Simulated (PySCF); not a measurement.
**CF (SMILES [C]F): UTPSS/cc-pVTZ**

What is the vertical doublet–quartet gap of CF at UTPSS/cc-pVTZ? 

The calculation is run with PySCF 2.14.0.

6 further runs of the same task are left out: 6 set aside as unsound or not needed.

## (1) The molecule

CF: 2 atoms, total charge 0, spin state doublet. As SMILES, `[C]F`. The shape is that of a PBE0-D4/def2-TZVP optimisation.

Bond lengths: C1–F2 1.268 Å.

## (2) A single-point energy at UTPSS/cc-pVTZ

job.py reads:

```python
from pyscf import gto, dft

mol = gto.M(
    atom='''
C      0.000000     0.000000     0.003080
F      0.000000     0.000000     1.271320
''',
    spin=1,
    basis='cc-pvtz',
    max_memory=1860,
    verbose=3,
)

mf = dft.UKS(mol, xc='tpss')
mf.conv_tol = 1e-10
mf.grids.level = 5
mf.kernel()
if not mf.converged:
    mf = mf.newton().run(mf.mo_coeff, mf.mo_occ)

etot = mf.e_tot
print('Final energy', etot)
```

Run with:

```bash
OMP_NUM_THREADS=1 python job.py
```

Log:

```text
WARN: HOMO -0.114741289888699 >= LUMO -0.114741289888697

converged SCF energy = -137.849058044777  <S^2> = 0.75477437  2S+1 = 2.0047687
Final energy -137.84905804477745
```

Run time: 11 s. Hardware: 1 thread of Arm Neoverse V2, shared host; peak memory 0.33 GiB.

## (3) The quartet

calc.py reads:

```python
from pyscf import gto, dft

mol = gto.M(
    atom='''
C      0.000000     0.000000     0.003080
F      0.000000     0.000000     1.271320
''',
    basis='cc-pvtz',
    spin=3,
    verbose=3,
    max_memory=1860,
)

myscf = dft.UKS(mol)
myscf.xc = 'tpss'
myscf.conv_tol = 1e-10
myscf.grids.level = 5
myscf.kernel()
if not myscf.converged:
    myscf = myscf.newton().run(myscf.mo_coeff, myscf.mo_occ)

etot = myscf.e_tot
print(f'total energy: {etot:.8f} hartree')
```

Run with:

```bash
OMP_NUM_THREADS=1 python calc.py
```

Log:

```text
WARN: HOMO -0.114741289888672 >= LUMO -0.357183081101548

WARN: HOMO -0.215756068724658 >= LUMO -0.320155447781458

WARN: HOMO -0.199711751219847 >= LUMO -0.281297014089079

WARN: HOMO -0.183426604702068 >= LUMO -0.265666069067331

WARN: HOMO -0.18881663552293 >= LUMO -0.270735323761659

WARN: HOMO -0.188743265086203 >= LUMO -0.270377395585511

WARN: HOMO -0.188685999995054 >= LUMO -0.270345894907258

WARN: HOMO -0.188705182718238 >= LUMO -0.270382705393391

WARN: HOMO -0.188701643985249 >= LUMO -0.270375622278362

WARN: HOMO -0.188702002181195 >= LUMO -0.270376416115834

converged SCF energy = -137.716983532705  <S^2> = 3.7530687  2S+1 = 4.001534
total energy: -137.71698353 hartree
```

Run time: 12 s. Hardware: 1 thread of Arm Neoverse V2, shared host; peak memory 0.33 GiB.

## (4) What came out

At UTPSS/cc-pVTZ:

| quantity | value |
| --- | --- |
| doublet: total energy | -137.84906 Eh |
| doublet: dipole moment | 0.92 D |
| doublet: HOMO energy (highest over α and β) | -4.71 eV |
| doublet: LUMO energy (lowest over α and β) | -3.78 eV |
| doublet: ⟨S²⟩ | 0.755 |
| quartet: total energy | -137.71698 Eh |
| quartet: dipole moment | 0.32 D |
| quartet: HOMO energy (highest over α and β) | -5.13 eV |
| quartet: ⟨S²⟩ | 3.753 |
| vertical energy of the quartet above the doublet | 3.594 eV |

At this shape the quartet lies 3.59 eV (83 kcal/mol) above the doublet.
